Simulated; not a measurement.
**Wurtzite InN: cohesive energy by level of theory**

No measured value is used here.

```
level (code)     value (eV/atom)  cell (Å³/atom)
---------------  ---------------  --------------
LDA                 [?]           15.05
PBE                3.68           16.06
PBEsol              [?]           15.47
r²SCAN             3.69           15.59
HSE06              3.54           15.45
PBE0               3.54           15.43
```

Question: Fill in the missing entries.

Answer: 
- LDA, value (eV/atom): 4.61
- PBEsol, value (eV/atom): 4.08

Density-functional levels without +SOC have no spin–orbit coupling, which shifts binding energies of heavy elements. Each level is taken at its own relaxed cell. Cutoffs and k meshes differ between the levels. The program's density-functional and Hartree–Fock values are scalar-relativistic unless marked +SOC, with PAW data made under PBE.
